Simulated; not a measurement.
`NC(O)CO` + NH₃ → `NC(N)O` + CH₃OH  (substitution at a C–C bond)

Computed with an electronic-structure code on PBE0-D4/def2-TZVP structures; ΔE is electronic, products minus reactants. CBS: MP2 limit from def2 TZ/QZ plus the TZ coupled-cluster correction, frozen cores. This one scheme is used for every species. DFT in def2-TZVPP. One conformer a species, not always the lowest.

`NC(O)CO`:

```xyz
12

N    -0.909    0.261   -1.125
C    -0.351    0.616    0.154
O     0.730    1.527    0.090
C     0.071   -0.638    0.900
O     1.111   -1.309    0.207
H    -1.246    1.091   -1.595
H    -0.183   -0.130   -1.716
H    -1.129    1.124    0.731
H     1.510    1.016   -0.155
H     0.477   -0.352    1.873
H    -0.794   -1.290    1.056
H     0.713   -1.917   -0.420
```

NH₃:

Cartesian coordinates in Å:
```
N 0.107 -0.080 -0.248
H 0.299 -0.759 0.478
H 0.493 0.804 0.061
H -0.898 0.034 -0.291
```

`NC(N)O`:

Cartesian coordinates in Å:
```
N -1.183 -0.032 -0.513
C 0.098 -0.212 0.098
N 0.340 0.929 0.927
O 1.206 -0.249 -0.789
H -1.441 -0.825 -1.085
H -1.165 0.804 -1.086
H 0.062 -1.175 0.638
H 1.239 0.858 1.382
H -0.391 1.022 1.618
H 1.236 -1.120 -1.191
```

CH₃OH:

Z-matrix (Å, degrees):
```
C
O 1 1.409
H 1 1.097 2 112.4
H 1 1.090 2 107.0 3 -118.5
H 1 1.097 2 112.4 3 123.0
H 2 0.959 1 108.5 3 -61.6
```

```
             level  ΔE (kcal/mol)
               PBE            6.2
            r2SCAN            7.0
     HF/def2-QZVPP            4.8
SCS-MP2/def2-QZVPP            7.4
```

Q: What does CCSD(T)/CBS give? (An estimate is asked.)

A: the program gave: +8.0 kcal/mol. The listed levels differ from it by -1.8, -1.0, -3.2, -0.6 kcal/mol.

Largest T1 diagnostic among the species: 0.010.

The D4 term adds +1.0 kcal/mol with B3LYP and +0.6 kcal/mol with PBE0; it sums over pairs of atoms, weighted by their polarisabilities, and B3LYP, whose exchange is more repulsive, gets the larger term. In def2-TZVPP, CCSD(T) changes the Hartree–Fock value by +3.0 kcal/mol (the triples alone add +0.4 kcal/mol) and MP2 changes it by +3.2 kcal/mol.

CCSD(T)/CBS has its own doubt, a few kJ/mol and more with outer-core shells, so smaller differences from it don't rank the levels.

B3LYP here is the variant with VWN-RPA as its local correlation; programs differ in this.

Wall times of runs on species here (4 to 12 atoms): PBE0-D4/def2-TZVPP single point (4 runs), 0.46 to 2.6 s each on 2 to 4 threads; PBE0-D4/def2-TZVP relaxation (4 runs), 2.4 to 27 s each on 2 to 4 threads; MP2/def2-QZVPP single point (2 runs), 15 to 25 s each on 2 to 4 threads; CCSD(T)/def2-TZVPP single point (4 runs), 1.6 s to 3.3 min each on 2 to 4 threads; CCSD(T)/def2-QZVPP single point (2 runs), 10 to 87 s each on 2 threads; PBE0-D4/def2-TZVP vibrational analysis (4 runs), 7.5 s to 2.3 min each on 2 to 4 threads. They ran on various AMD EPYC and Arm Neoverse processors (where recorded). Some hosts were shared with other jobs. The program was a development build.
